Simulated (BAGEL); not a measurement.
# SO2 (SMILES O=S=O), step by step

Aim: a single-point energy (HF/cc-pVDZ), then the energy (NEVPT2(2,2)/cc-pVDZ), then the energy (CASPT2(2,2)/cc-pVDZ) of SO2. 

The results are computed with BAGEL 1.2.2.

**1. The molecule**

SO2 has 3 atoms, charge 0, and is taken as a singlet. As SMILES, `O=S=O`. One bond was lengthened or shortened from a relaxed shape.

Bond lengths: O1–S2 1.431 Å, S2–O3 1.932 Å. Angles: O1–S2–O3 118.9°.

**2. The energy at HF/cc-pVDZ (density fitting with svp-jkfit) (run 1)**

calc.json reads:

```json
{ "bagel" : [

{
  "title" : "molecule",
  "basis" : "cc-pvdz.json",
  "df_basis" : "svp-jkfit",
  "angstrom" : false,
  "geometry" : [
    { "atom" : "O", "xyz" : [ -2.12933773,  2.12048247, -0.92517967 ] },
    { "atom" : "S", "xyz" : [  0.22136819,  1.57525869,  0.29615032 ] },
    { "atom" : "O", "xyz" : [  1.33206795, -1.89592443,  0.51536611 ] }
  ]
},
{
  "title" : "hf"
},
{
  "title" : "print",
  "file" : "orbitals.molden",
  "orbitals" : true
}

]}
```

The basis set cc-pVDZ is read from a file made from the Basis Set Exchange's data (not shown).

Run with:

```
$ BAGEL_NUM_THREADS=1 BAGEL calc.json > calc.out
```

Standard output:

```text
* using 1 threads per process

  ===============================================================
  ===============================================================

  *** Geometry ***

  { "atom" : "O", "xyz" : [     -2.129338,      2.120482,     -0.925180 ] },
  { "atom" : "S", "xyz" : [      0.221368,      1.575259,      0.296150 ] },
  { "atom" : "O", "xyz" : [      1.332068,     -1.895924,      0.515366 ] },

  Number of auxiliary basis functions:      282

  Since a DF basis is specified, we compute 2- and 3-index integrals:
    o Being stored without compression. Storage requirement is 0.005 GB

  Number of basis functions:       46
  Number of electrons      :       32

    * METHOD: MOLECULE                             0.04

  *** RHF ***

  === Nuclear Repulsion ===
    94.0330347676

      * DIIS with orbital gradients will be used.

  === RHF iteration (cc-pvdz.json) ===
      0       -546.48236210          0.04425980           0.01
      1       -544.96812757          0.09492233           0.01
      2       -546.95966578          0.01623594           0.01
      3       -547.01084185          0.00768358           0.01
      4       -547.02964861          0.00174813           0.01
      5       -547.03293179          0.00114246           0.01
[... 18 lines of this table left out ...]
     24       -547.04000523          0.00000001           0.02
     25       -547.04000523          0.00000001           0.02
    * SCF iteration converged.

    * Permanent dipole moment:
           (   -0.109529,    -1.291797,    -0.203588) a.u.

    * METHOD: HF                                   0.30

    * METHOD: PRINT                                0.01

  ===============================================================
```

Wall time 0.53 s (1 thread of AMD EPYC 9R45 (Zen 5), shared host); peak memory 0.15 GiB.

**3. The energy at NEVPT2(2,2)/cc-pVDZ (density fitting with svp-jkfit) (run 2)**

calc.json reads:

```json
{ "bagel": [

{
  "title": "molecule",
  "basis": "cc-pvdz.json",
  "df_basis": "svp-jkfit",
  "geometry": [
    { "atom": "O", "xyz": [    -2.12933773,     2.12048247,    -0.92517967 ] },
    { "atom": "S", "xyz": [     0.22136819,     1.57525869,     0.29615032 ] },
    { "atom": "O", "xyz": [     1.33206795,    -1.89592443,     0.51536611 ] }
  ]
},

{ "title": "hf" },

{ "title": "nevpt2", "nstate": 1, "nact": 2, "nclosed": 15, "active": [9, 18], "maxiter": 200, "natocc": "true", "ncore": 7 },

{ "title": "print", "file": "orbitals.molden", "orbitals": "true" }

]}
```

The basis set cc-pVDZ is read from a file made from the Basis Set Exchange's data (not shown).

Run with:

```
$ BAGEL_NUM_THREADS=1 BAGEL calc.json > calc.out
```

Standard output:

```text
* using 1 threads per process

  ===============================================================
  ===============================================================

  *** Geometry ***

  { "atom" : "O", "xyz" : [     -2.129338,      2.120482,     -0.925180 ] },
  { "atom" : "S", "xyz" : [      0.221368,      1.575259,      0.296150 ] },
  { "atom" : "O", "xyz" : [      1.332068,     -1.895924,      0.515366 ] },

  Number of auxiliary basis functions:      282

[... 21 lines left out ...]
    * SCF iteration converged.
[... 1 line left out ...]
    * Permanent dipole moment:
[... 28 lines left out ...]
    * Second-order optimization converged. *
[... 9 lines left out ...]
     * ci vector, state   0, <S^2> = 0.0000
       2.     0.9717824514
       .2    -0.2358789247

  === DF-NEVPT2 calculation ===

    * 3-index integral transformation done
    * assembly done

      NEVPT2 correlation energy:   -0.5088015884      0.02

          (+0)     -0.3531128417
          (+0)'    -0.0601473761
          (+1)     -0.0338035610
          (+1)'    -0.0000000000
          (+2)     -0.0022267559
          (-1)     -0.0563275629
          (-1)'     0.0000000000
          (-2)     -0.0031834907

      NEVPT2 total energy:       -547.5878448887

    * METHOD: NEVPT2                               1.73

    * METHOD: PRINT                                0.00

  ===============================================================
```

Run time: 2.2 s. Hardware: 1 thread of AMD EPYC 9R45 (Zen 5), shared host; peak memory 0.15 GiB.

**4. A single-point energy at CASPT2(2,2)/cc-pVDZ (density fitting with svp-jkfit) (run 3)**

caspt2.json reads:

```json
{ "bagel" : [

{
  "title" : "molecule",
  "basis" : "cc-pvdz.json",
  "df_basis" : "svp-jkfit",
  "angstrom" : false,
  "geometry" : [
    { "atom" : "O", "xyz" : [ -2.12933773,  2.12048247, -0.92517967 ] },
    { "atom" : "S", "xyz" : [  0.22136819,  1.57525869,  0.29615032 ] },
    { "atom" : "O", "xyz" : [  1.33206795, -1.89592443,  0.51536611 ] }
  ]
},
{
  "title" : "hf"
},
{
  "title" : "casscf",
  "nstate" : 1,
  "nact" : 2,
  "nclosed" : 15,
  "active" : [9, 18],
  "maxiter" : 200,
  "natocc" : true
},
{
  "title" : "print",
  "file" : "orbitals.molden",
  "orbitals" : true
},
{
  "title" : "smith",
  "method" : "caspt2",
  "ms" : true,
  "xms" : true,
  "sssr" : true,
  "shift" : 0.2,
  "shift_imag" : true,
  "ncore" : 7
}

]}
```

The basis set cc-pVDZ is read from a file made from the Basis Set Exchange's data (not shown).

Run with:

```
$ BAGEL_NUM_THREADS=1 BAGEL caspt2.json > caspt2.out
```

Standard output:

```text
* using 1 threads per process

  ===============================================================
  ===============================================================

  *** Geometry ***

  { "atom" : "O", "xyz" : [     -2.129338,      2.120482,     -0.925180 ] },
  { "atom" : "S", "xyz" : [      0.221368,      1.575259,      0.296150 ] },
  { "atom" : "O", "xyz" : [      1.332068,     -1.895924,      0.515366 ] },

  Number of auxiliary basis functions:      282

[... 23 lines left out ...]
    * Permanent dipole moment:
[... 37 lines left out ...]
     * ci vector, state   0, <S^2> = 0.0000
[... 21 lines left out ...]
       #      aibj      arbs      arbi      airj      risj      airs      arst      rist         Etot      error   time
[... 9 lines left out ...]
      ------------------------------------------------------------------------------------------------------------------

    * CASPT2 energy : state  0     -547.5908895383
        w/o shift correction       -547.5865028186
        reference weight              0.8369015639

    * METHOD: SMITH                                0.07

  ===============================================================
```

It took 1.9 s on 1 thread of AMD EPYC 9R45 (Zen 5), shared host; peak memory 0.15 GiB.

**5. Outcome**

| quantity | value |
| --- | --- |
| run 1, HF/cc-pVDZ: total energy | -547.04001 Eh |
| run 1, HF/cc-pVDZ: dipole moment | 3.34 D |
| run 1, HF/cc-pVDZ: HOMO energy | -11.86 eV |
| run 1, HF/cc-pVDZ: LUMO energy | -1.28 eV |
| run 1, HF/cc-pVDZ: HOMO–LUMO gap | 10.59 eV |
| run 2, NEVPT2(2,2)/cc-pVDZ: total energy | -547.58784 Eh |
| run 3, CASPT2(2,2)/cc-pVDZ: total energy | -547.59089 Eh |
